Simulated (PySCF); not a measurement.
Molecule: SMILES FC(C)(F)Cl, C$_{2}$H$_{3}$ClF$_{2}$.

Geometry (Å), atoms numbered from 1 in this order:
```xyz
8

C    -0.790   -0.134    0.015
C     0.682    0.159    0.022
F     1.182    0.063    1.260
F     0.926    1.403   -0.407
Cl    1.583   -0.973   -1.028
H    -0.969   -1.150    0.390
H    -1.186   -0.046   -1.004
H    -1.291    0.593    0.669
```

Spin–spin couplings on one PBE0-D3(BJ)/def2-SVP geometry, PySCF 2.14.0 with density-fitted response routines, gas phase, non-relativistic, equivalent pairs averaged; isotopes $^{13}$C, $^{19}$F, $^{1}$H; functional B3LYP.

Question: How do the couplings (Hz) change with the basis set? Times are CPU seconds on shared hosts with different chips, so compare them loosely. Far from the basis limit: pcJ-0, 6-31G*, def2-TZVP, cc-pVTZ.

Answer: 
```
    basis set  functions  $^{1}J$(C2,F3)  $^{1}J$(C1,H6)  $^{1}J$(C1,C2)  $^{2}J$(F3,F4)  $^{2}J$(H6,H7)  $^{2}J$(C1,F3)  $^{2}J$(C2,H6)  core-s
        pcJ-0         78          -504.7           120.0            37.2           -25.1           -13.7             7.5            -4.1     6.1
       6-31G*         80          -279.5           148.1            70.5           156.7           -15.4            25.8            -3.1     5.5
        pcJ-1        169          -363.3           138.7            59.5            92.8           -14.1            28.4            -5.1      19
    def2-TZVP        179          -395.2           130.4            58.7            58.0           -11.9            28.9            -4.8      23
      cc-pVTZ        196          -340.9           122.4            53.1            68.8           -11.2            27.0            -4.3      18
aug-cc-pVTZ-J        312          -373.5           139.3            57.4            90.3           -14.5            29.4            -5.3      54
        pcJ-2        330          -368.1           137.8            56.5            92.9           -14.1            28.8            -5.2      64
```

The Fermi-contact term samples the wavefunction at the nucleus, which is why sets with added tight s functions (names with J) are made for couplings.

Hardware used for the timed runs behind this: one thread of Arm Neoverse V1 (where recorded). Some machines were shared with other jobs.
